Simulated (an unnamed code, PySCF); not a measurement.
System: CHO, net charge 0, doublet state. SMILES: [CH-]=[O+]
Geometry: optimised at B3LYP-D3(BJ)/def2-TZVP (unnamed code).

Wanted: enthalpy of formation at 298 K, in kcal/mol. Conventions: dispersion terms only where a functional's name holds one; valence correlation only; UHF or UKS for open shells; no spin-orbit coupling; non-relativistic. CBS marks a two-point X^-3 extrapolation of the correlation energy; Hartree-Fock from the larger set. First-principles rows: single points at B3LYP-D3(BJ) geometries (unnamed code), with unscaled harmonic terms from B3LYP/6-31G* (unnamed code) at its own minima, enthalpies of formation by atomisation with measured atoms.

| species | coefficient | E at BP86/def2-SVP (PySCF), Eh | E at M06-2X/def2-TZVPD (PySCF), Eh | H(298 K) - E, kcal/mol |
|---|---|---|---|---|
| [CH-]=[O+] (CHO) | +1 | -113.76764 | -113.85084 | 10.59 |
| C atom | -1 | -37.80175 | -37.84258 | - |
| H atom | -1 | -0.49913 | -0.49815 | - |
| O atom | -1 | -74.99134 | -75.06660 | - |

The atoms take no thermal term, since their enthalpies of formation at 0 K are used: the result is the sum of coefficient times E, plus the molecule's thermal term, plus number times (enthalpy of formation minus H(298) - H(0)) over the atoms. Measured values of the atoms (G2/97 table in ASE), kcal/mol:

```
atom  number  enthalpy of formation of the gas at 0 K  H(298) - H(0) of the element's standard state
----  ------  ---------------------------------------  ---------------------------------------------
C          1                                   169.98                                           0.25
H          1                                    51.63                                           1.01
O          1                                    58.99                                           1.04
```

Coupled cluster (unnamed code) is a level with limits of its own, used here on species with T1 under 0.025 (0.045 for open shells) and stable references: CCSD(T)/CBS(aug-cc-pVTZ,aug-cc-pVQZ). Value to compare with, CCSD(T)/CBS(aug-cc-pVTZ,aug-cc-pVQZ) (unnamed code): 10.7 kcal/mol. 1 Eh = 627.5095 kcal/mol.

**Question.** Work the quantity out at each level, and compare with CCSD(T)/CBS(aug-cc-pVTZ,aug-cc-pVQZ) (unnamed code).

**Answer.** 
- BP86/def2-SVP: the sum of coefficient times E is -0.47542 Eh, or -298.33 kcal/mol; the thermal terms add 10.59; the atoms' measured terms add 278.30. Result: -9.4 kcal/mol. Its difference against CCSD(T)/CBS(aug-cc-pVTZ,aug-cc-pVQZ) (unnamed code) is -20.1 kcal/mol.
- M06-2X/def2-TZVPD: the sum of coefficient times E is -0.44351 Eh, or -278.31 kcal/mol; the thermal terms add 10.59; the atoms' measured terms add 278.30. Result: 10.6 kcal/mol. Its difference against CCSD(T)/CBS(aug-cc-pVTZ,aug-cc-pVQZ) (unnamed code) is -0.1 kcal/mol.
